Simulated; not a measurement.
## Nudged elastic band run: C$_{2}$H$_{5}$O, charge -1

Input:

```yaml
crystal:
  periodic: [false, false, false]
  atoms:
    - { symbol: C, position_ang: [-0.304356, 0.73976, -0.336386] }
    - { symbol: C, position_ang: [0.093292, -0.72131, -0.280422] }
    - { symbol: O, position_ang: [0.748782, -0.891318, 1.064141] }
    - { symbol: H, position_ang: [-0.974908, 0.905871, -1.19466] }
    - { symbol: H, position_ang: [0.561469, 1.406274, -0.481745] }
    - { symbol: H, position_ang: [-0.835533, 1.137257, 0.569293] }
    - { symbol: H, position_ang: [-0.868935, -1.275112, -0.169313] }
    - { symbol: H, position_ang: [1.5802, -1.301421, 0.829092] }
total_charge: -1
basis:
  gaussian: { orbitals: def2-mTZVP }
hamiltonian:
  xc: pbe0
  dispersion: d4
neb:
  order_check: false
  images: 4
  f_tol: 0.03
  max_iterations: 60
  initial_path: idpp
  climbing: false
  final_atoms:
    - { symbol: C, position_ang: [-0.27796114, 0.77307431, -0.27850481] }
    - { symbol: C, position_ang: [0.51074123, -0.52067309, -0.27565027] }
    - { symbol: O, position_ang: [0.18551577, -1.16782735, 1.04400503] }
    - { symbol: H, position_ang: [-1.35665717, 0.68912677, 0.02065025] }
    - { symbol: H, position_ang: [-0.26272249, 1.21053352, -1.28956879] }
    - { symbol: H, position_ang: [0.15286579, 1.5300873, 0.39689168] }
    - { symbol: H, position_ang: [-0.00823055, -1.17334699, -1.01686058] }
    - { symbol: H, position_ang: [1.05645957, -1.34097346, 1.39903749] }
```

Launched with:

```bash
$ dft run input.yaml --threads 1 --pin off --max-ram 2048MiB --backend cpu --events-out ev --progress --plain --runs-dir out
```

Output, in part (warnings, iteration lines, the closing report on the highest movable image, with atoms numbered from 0):

```
NEB end point (image 0): max|allowed force component| = 2.314e-3 eV/Å (the criterion of neb.relax_end_points is 1.000e-2)
NEB end point (image 5): max|allowed force component| = 3.779e-3 eV/Å (the criterion of neb.relax_end_points is 1.000e-2)
NEB iter   1: max|band force component| = 1.026e0 eV/Å  barrier→ = 0.3344 eV  barrier← = 0.3344 eV  Δτ_max = 0.1298 Å  (146 SCF iters)
NEB iter   2: max|band force component| = 2.368e-1 eV/Å  barrier→ = 0.2033 eV  barrier← = 0.2032 eV  Δτ_max = 0.1085 Å  (104 SCF iters)
NEB iter   3: max|band force component| = 1.396e-1 eV/Å  barrier→ = 0.1915 eV  barrier← = 0.1915 eV  Δτ_max = 0.0225 Å  (100 SCF iters)
NEB iter   4: max|band force component| = 7.468e-2 eV/Å  barrier→ = 0.1892 eV  barrier← = 0.1891 eV  Δτ_max = 0.0113 Å  (97 SCF iters)
NEB iter   5: max|band force component| = 5.457e-2 eV/Å  barrier→ = 0.1889 eV  barrier← = 0.1889 eV  Δτ_max = 0.0114 Å  (99 SCF iters)
NEB iter   6: max|band force component| = 1.537e-2 eV/Å  barrier→ = 0.1887 eV  barrier← = 0.1887 eV  Δτ_max = 0.0000 Å  (204 SCF iters)
Total energy: -4196.53708575 eV, -154.2198933864 hartree
Atom 0 at    -0.174082     0.782538    -0.361789 Å, force     0.006749    -0.006431    -0.004569 eV/Å
Atom 1 at     0.280093    -0.683462    -0.306044 Å, force    -0.024989    -0.014488     0.006391 eV/Å
Atom 2 at     0.232005    -1.076948     1.151394 Å, force     0.036320     0.018745    -0.010202 eV/Å
Atom 3 at    -1.093435     0.957863    -0.957435 Å, force     0.028903     0.005205    -0.052488 eV/Å
Atom 4 at     0.575443     1.482149    -0.773843 Å, force     0.027061     0.008713     0.045931 eV/Å
Atom 5 at    -0.397426     1.144208     0.658033 Å, force    -0.057000    -0.010499     0.003002 eV/Å
Atom 6 at    -0.558775    -1.271748    -0.731623 Å, force    -0.051303    -0.001089     0.031089 eV/Å
Atom 7 at     1.136189    -1.334599     1.321307 Å, force     0.034258    -0.000156    -0.019153 eV/Å
Dipole moment:    -0.136412     0.283422     0.281376 e Å
```

It converged. No image climbed, so the highest image needn't sit at the top of the path. Limits of this set-up: an anion without diffuse functions, the dipole of an ion depends on the origin.

Final band (atoms are numbered from 1 in the order of the input):

| image | path coordinate (Å) | energy (eV) | dihedral H6–C1–C2–O3 (°) |
| --- | --- | --- | --- |
| 0 | 0.00 | 0.000 | -48 |
| 1 | 0.56 | 0.073 | -24 |
| 2 | 1.13 | 0.189 | 1 |
| 3 | 1.69 | 0.183 | 26 |
| 4 | 2.26 | 0.068 | 50 |
| 5 | 2.82 | 0.000 | 73 |

The run took 58 s on 1 thread of Arm Neoverse V1 (shared host), peak memory 0.13 GiB.
